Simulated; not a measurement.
Geometry (Å), basis def2-TZVP:
```xyz
4

O     -0.66593    -0.00516     0.34432
O      0.66570     0.03898    -0.33442
H     -1.20776    -0.00768    -0.43280
H      1.22928     0.04105     0.42934
```

Output of a run of the program:

```
WARN dft: RAYON_NUM_THREADS=1 ignored (pool sized by the plan → 1); use --threads N
Functional definition: B3LYP
integrals: 0.01 GiB planned
390 factors; their error is unknown
mean field: 0.17 GiB planned
mean field evaluation 1: about -4122.1705 eV, gradient 1.7e1 eV
mean field evaluation 2: about -4119.7832 eV, gradient 3.2e1 eV
mean field evaluation 4: about -4123.4279 eV, gradient 1.5e0 eV
mean field evaluation 8: about -4123.4581 eV, gradient 1.6e-1 eV
mean field evaluation 16: about -4123.4638 eV, gradient 3.7e-3 eV
mean field evaluation 32: about -4123.0304 eV, gradient 4.7e-1 eV
mean field -4123.46375019 eV, -151.5344978353 hartree, gradient 1.5e-5 eV, S^2 0.751711; 3 other end points of the search recorded, 0 dependent functions left out
the calculation of the forces begins
reference -4123.46396020 eV, -151.5345055533 hartree; 10, 9 occupied and 64, 65 virtual orbitals, 390 factors
relax step   1: F+E_penalty+E_count = -4123.50019817 eV  Δ(F+E_penalty+E_count) = +0.000e0 eV  max|allowed force component| = 6.783e0 eV/Å  Δτ_max = 0.0000 Å  (84 SCF iters, accepted)
these checks for a lower state are left out or cut short: starts, cluster_reference, orbital_swaps, neighbouring_geometries, increment
integrals: 0.01 GiB planned
390 factors; their error is unknown
mean field: 0.17 GiB planned
mean field -4124.87144184 eV, -151.5862295495 hartree, gradient 2.5e-5 eV, S^2 0.753005; 0 other end points of the search recorded, 0 dependent functions left out
the calculation of the forces begins
reference -4124.87160823 eV, -151.5862356639 hartree; 10, 9 occupied and 64, 65 virtual orbitals, 390 factors
relax step   2: F+E_penalty+E_count = -4124.90918698 eV  Δ(F+E_penalty+E_count) = -1.409e0 eV  max|allowed force component| = 5.665e0 eV/Å  Δτ_max = 0.1063 Å  (36 SCF iters, accepted)
these checks for a lower state are left out or cut short: starts, cluster_reference, orbital_swaps, neighbouring_geometries, increment
integrals: 0.01 GiB planned
390 factors; their error is unknown
mean field: 0.17 GiB planned
mean field -4126.13316777 eV, -151.6325971220 hartree, gradient 1.1e-5 eV, S^2 0.755563; 0 other end points of the search recorded, 0 dependent functions left out
the calculation of the forces begins
reference -4126.13333225 eV, -151.6326031664 hartree; 10, 9 occupied and 64, 65 virtual orbitals, 390 factors
relax step   3: F+E_penalty+E_count = -4126.17263802 eV  Δ(F+E_penalty+E_count) = -1.263e0 eV  max|allowed force component| = 1.287e0 eV/Å  Δτ_max = 0.1949 Å  (38 SCF iters, accepted)
these checks for a lower state are left out or cut short: starts, cluster_reference, orbital_swaps, neighbouring_geometries, increment
integrals: 0.01 GiB planned
390 factors; their error is unknown
mean field: 0.17 GiB planned
mean field -4126.33685061 eV, -151.6400823283 hartree, gradient 1.8e-5 eV, S^2 0.757592; 0 other end points of the search recorded, 0 dependent functions left out
the calculation of the forces begins
reference -4126.33700854 eV, -151.6400881322 hartree; 10, 9 occupied and 64, 65 virtual orbitals, 390 factors
relax step   4: F+E_penalty+E_count = -4126.37500759 eV  Δ(F+E_penalty+E_count) = -2.024e-1 eV  max|allowed force component| = 4.901e-1 eV/Å  Δτ_max = 0.2000 Å  (40 SCF iters, accepted)
these checks for a lower state are left out or cut short: starts, cluster_reference, orbital_swaps, neighbouring_geometries, increment
integrals: 0.01 GiB planned
390 factors; their error is unknown
mean field: 0.16 GiB planned
mean field evaluation 64: about -4126.2324 eV, gradient 1.6e-1 eV
mean field -4126.23250847 eV, -151.6362478254 hartree, gradient 1.8e-5 eV, S^2 0.760824; 0 other end points of the search recorded, 0 dependent functions left out
the calculation of the forces begins
reference -4126.23267048 eV, -151.6362537792 hartree; 10, 9 occupied and 64, 65 virtual orbitals, 390 factors
relax step   5: F+E_penalty+E_count = -4126.27017544 eV  Δ(F+E_penalty+E_count) = +1.048e-1 eV  max|allowed force component| = 2.538e0 eV/Å  Δτ_max = 0.1993 Å  (48 SCF iters, rejected (line search))
these checks for a lower state are left out or cut short: starts, cluster_reference, orbital_swaps, neighbouring_geometries, increment
integrals: 0.01 GiB planned
[...]
these checks for a lower state are left out or cut short: starts, cluster_reference, orbital_swaps, neighbouring_geometries, increment
integrals: 0.01 GiB planned
390 factors; their error is unknown
mean field: 0.17 GiB planned
mean field evaluation 96: about -4126.4723 eV, gradient 1.1e-5 eV
mean field -4126.47231840 eV, -151.6450606778 hartree, gradient 6.6e-6 eV, S^2 0.758553; 0 other end points of the search recorded, 0 dependent functions left out
the calculation of the forces begins
reference -4126.47247170 eV, -151.6450663114 hartree; 10, 9 occupied and 64, 65 virtual orbitals, 390 factors
relax step   9: F+E_penalty+E_count = -4126.51285137 eV  Δ(F+E_penalty+E_count) = -1.639e-2 eV  max|allowed force component| = 1.817e-1 eV/Å  Δτ_max = 0.1030 Å  (42 SCF iters, accepted)
these checks for a lower state are left out or cut short: starts, cluster_reference, orbital_swaps, neighbouring_geometries, increment
integrals: 0.01 GiB planned
390 factors; their error is unknown
mean field: 0.17 GiB planned
mean field -4126.47300478 eV, -151.6450859020 hartree, gradient 4.8e-6 eV, S^2 0.758429; 0 other end points of the search recorded, 0 dependent functions left out
the calculation of the forces begins
reference -4126.47315778 eV, -151.6450915244 hartree; 10, 9 occupied and 64, 65 virtual orbitals, 390 factors
relax step  10: F+E_penalty+E_count = -4126.51358513 eV  Δ(F+E_penalty+E_count) = -7.338e-4 eV  max|allowed force component| = 6.367e-3 eV/Å  Δτ_max = 0.0057 Å  (45 SCF iters, accepted)
these checks for a lower state are left out or cut short: starts, cluster_reference, orbital_swaps, neighbouring_geometries, increment
integrals: 0.01 GiB planned
390 factors; their error is unknown
mean field: 0.17 GiB planned
mean field -4126.47301912 eV, -151.6450864287 hartree, gradient 4.9e-6 eV, S^2 0.758426; 0 other end points of the search recorded, 0 dependent functions left out
the calculation of the forces begins
reference -4126.47317209 eV, -151.6450920504 hartree; 10, 9 occupied and 64, 65 virtual orbitals, 390 factors
relax step  11: F+E_penalty+E_count = -4126.51360583 eV  Δ(F+E_penalty+E_count) = -2.071e-5 eV  max|allowed force component| = 2.474e-3 eV/Å  Δτ_max = 0.0030 Å  (44 SCF iters, accepted)
these checks for a lower state are left out or cut short: starts, cluster_reference, orbital_swaps, neighbouring_geometries, increment
integrals: 0.01 GiB planned
390 factors; their error is unknown
mean field: 0.17 GiB planned
mean field -4126.47313605 eV, -151.6450907259 hartree, gradient 4.3e-6 eV, S^2 0.758422; 0 other end points of the search recorded, 0 dependent functions left out
the calculation of the forces begins
reference -4126.47328906 eV, -151.6450963489 hartree; 10, 9 occupied and 64, 65 virtual orbitals, 390 factors
relax step  12: F+E_penalty+E_count = -4126.51372342 eV  Δ(F+E_penalty+E_count) = -1.176e-4 eV  max|allowed force component| = 6.249e-3 eV/Å  Δτ_max = 0.0068 Å  (46 SCF iters, accepted)
these checks for a lower state are left out or cut short: starts, cluster_reference, orbital_swaps, neighbouring_geometries, increment
integrals: 0.01 GiB planned
390 factors; their error is unknown
mean field: 0.17 GiB planned
mean field evaluation 128: about -4126.4737 eV, gradient 1.8e-1 eV
mean field -4126.47387621 eV, -151.6451179264 hartree, gradient 5.9e-6 eV, S^2 0.758401; 0 other end points of the search recorded, 0 dependent functions left out
the calculation of the forces begins
reference -4126.47402947 eV, -151.6451235583 hartree; 10, 9 occupied and 64, 65 virtual orbitals, 390 factors
relax step  13: F+E_penalty+E_count = -4126.51446541 eV  Δ(F+E_penalty+E_count) = -7.420e-4 eV  max|allowed force component| = 2.449e-2 eV/Å  Δτ_max = 0.0174 Å  (43 SCF iters, accepted)
these checks for a lower state are left out or cut short: starts, cluster_reference, orbital_swaps, neighbouring_geometries, increment
integrals: 0.01 GiB planned
390 factors; their error is unknown
mean field: 0.17 GiB planned
mean field -4126.47698790 eV, -151.6452322786 hartree, gradient 1.3e-5 eV, S^2 0.758293; 0 other end points of the search recorded, 0 dependent functions left out
the calculation of the forces begins
reference -4126.47714233 eV, -151.6452379541 hartree; 10, 9 occupied and 64, 65 virtual orbitals, 390 factors
relax step  14: F+E_penalty+E_count = -4126.51758304 eV  Δ(F+E_penalty+E_count) = -3.118e-3 eV  max|allowed force component| = 1.630e-1 eV/Å  Δτ_max = 0.0419 Å  (42 SCF iters, accepted)
these checks for a lower state are left out or cut short: starts, cluster_reference, orbital_swaps, neighbouring_geometries, increment
integrals: 0.01 GiB planned
390 factors; their error is unknown
mean field: 0.17 GiB planned
mean field -4126.13226201 eV, -151.6325638361 hartree, gradient 5.9e-6 eV, S^2 0.758348; 0 other end points of the search recorded, 0 dependent functions left out
the calculation of the forces begins
reference -4126.13243203 eV, -151.6325700841 hartree; 10, 9 occupied and 64, 65 virtual orbitals, 390 factors
relax step  15: F+E_penalty+E_count = -4126.17294768 eV  Δ(F+E_penalty+E_count) = +3.446e-1 eV  max|allowed force component| = 2.772e0 eV/Å  Δτ_max = 0.1953 Å  (45 SCF iters, rejected (line search))
these checks for a lower state are left out or cut short: starts, cluster_reference, orbital_swaps, neighbouring_geometries, increment
integrals: 0.01 GiB planned
390 factors; their error is unknown
mean field: 0.17 GiB planned
mean field evaluation 160: about -4126.4783 eV, gradient 2.7e-4 eV
mean field -4126.47826986 eV, -151.6452793900 hartree, gradient 6.6e-6 eV, S^2 0.757729; 0 other end points of the search recorded, 0 dependent functions left out
the calculation of the forces begins
reference -4126.47842674 eV, -151.6452851552 hartree; 10, 9 occupied and 64, 65 virtual orbitals, 390 factors
relax step  16: F+E_penalty+E_count = -4126.51886400 eV  Δ(F+E_penalty+E_count) = -1.281e-3 eV  max|allowed force component| = 8.324e-2 eV/Å  Δτ_max = 0.0976 Å  (47 SCF iters, accepted)
these checks for a lower state are left out or cut short: starts, cluster_reference, orbital_swaps, neighbouring_geometries, increment
integrals: 0.01 GiB planned
390 factors; their error is unknown
mean field: 0.17 GiB planned
mean field -4126.46175482 eV, -151.6446724732 hartree, gradient 8.4e-6 eV, S^2 0.758793; 0 other end points of the search recorded, 0 dependent functions left out
the calculation of the forces begins
reference -4126.46191058 eV, -151.6446781976 hartree; 10, 9 occupied and 64, 65 virtual orbitals, 390 factors
relax step  17: F+E_penalty+E_count = -4126.50235065 eV  Δ(F+E_penalty+E_count) = +1.651e-2 eV  max|allowed force component| = 8.423e-1 eV/Å  Δτ_max = 0.0980 Å  (48 SCF iters, rejected (line search))
these checks for a lower state are left out or cut short: starts, cluster_reference, orbital_swaps, neighbouring_geometries, increment
integrals: 0.01 GiB planned
390 factors; their error is unknown
mean field: 0.17 GiB planned
mean field -4126.48318885 eV, -151.6454601595 hartree, gradient 4.1e-6 eV, S^2 0.758008; 0 other end points of the search recorded, 0 dependent functions left out
the calculation of the forces begins
reference -4126.48334517 eV, -151.6454659042 hartree; 10, 9 occupied and 64, 65 virtual orbitals, 390 factors
relax step  18: F+E_penalty+E_count = -4126.52385711 eV  Δ(F+E_penalty+E_count) = -4.993e-3 eV  max|allowed force component| = 1.590e-1 eV/Å  Δτ_max = 0.0472 Å  (43 SCF iters, accepted)
these checks for a lower state are left out or cut short: starts, cluster_reference, orbital_swaps, neighbouring_geometries, increment
integrals: 0.01 GiB planned
390 factors; their error is unknown
mean field: 0.17 GiB planned
mean field evaluation 192: about -4126.4837 eV, gradient 8.6e-5 eV
mean field -4126.48372884 eV, -151.6454800036 hartree, gradient 5.1e-6 eV, S^2 0.757975; 0 other end points of the search recorded, 0 dependent functions left out
the calculation of the forces begins
reference -4126.48388509 eV, -151.6454857459 hartree; 10, 9 occupied and 64, 65 virtual orbitals, 390 factors
relax step  19: F+E_penalty+E_count = -4126.52442458 eV  Δ(F+E_penalty+E_count) = -5.675e-4 eV  max|allowed force component| = 2.091e-2 eV/Å  Δτ_max = 0.0144 Å  (43 SCF iters, accepted)
these checks for a lower state are left out or cut short: starts, cluster_reference, orbital_swaps, neighbouring_geometries, increment
integrals: 0.01 GiB planned
390 factors; their error is unknown
mean field: 0.17 GiB planned
mean field -4126.48378323 eV, -151.6454820026 hartree, gradient 5.1e-6 eV, S^2 0.757979; 0 other end points of the search recorded, 0 dependent functions left out
the calculation of the forces begins
reference -4126.48393940 eV, -151.6454877415 hartree; 10, 9 occupied and 64, 65 virtual orbitals, 390 factors
relax step  20: F+E_penalty+E_count = -4126.52447175 eV  Δ(F+E_penalty+E_count) = -4.717e-5 eV  max|allowed force component| = 1.903e-3 eV/Å  Δτ_max = 0.0058 Å  (43 SCF iters, accepted)
integrals: 0.01 GiB planned
390 factors; their error is unknown
mean field: 0.17 GiB planned
mean field evaluation 224: about -4126.4838 eV, gradient 7.5e-5 eV
mean field -4126.48378323 eV, -151.6454820026 hartree, gradient 4.0e-6 eV, S^2 0.757979; 5 other end points of the search recorded, 0 dependent functions left out
the calculation of the forces begins
reference -4126.48393940 eV, -151.6454877415 hartree; 10, 9 occupied and 64, 65 virtual orbitals, 390 factors
Total energy: -4126.52462791 eV, -151.6469830169 hartree
Atom 0 at    -1.084146     0.117997     0.556430 Å, force     0.000617     0.000408     0.000762 eV/Å
Atom 1 at     1.084400     0.190202    -0.549680 Å, force    -0.001109    -0.000456     0.001901 eV/Å
Atom 2 at    -0.913296    -0.138964    -0.361430 Å, force     0.000114    -0.000379    -0.001246 eV/Å
Atom 3 at     0.934325    -0.102052     0.361127 Å, force     0.000378     0.000427    -0.001418 eV/Å
Dipole moment:     0.006153    -0.204085    -0.002279 e Å
```

**Question.** Write an input that produces this run.

**Answer.** This is not unique; one that fits is 
Input:
```yaml
crystal:
  periodic: [false, false, false]
  atoms:
    - {symbol: O, position_ang: [-0.66593172, -0.00516265, 0.34432045]}
    - {symbol: O, position_ang: [0.66569579, 0.03897678, -0.33442147]}
    - {symbol: H, position_ang: [-1.20775800, -0.00768377, -0.43279537]}
    - {symbol: H, position_ang: [1.22927726, 0.04105259, 0.42934366]}
basis:
  gaussian:
    orbitals: def2-TZVP
hamiltonian:
  xc: b3lyp
  dispersion: d3bj
total_charge: -1
magnetization: {spin_polarized: true, initial_magnetization: 1}
relax: {f_tol: 0.002, max_steps: 150}
```
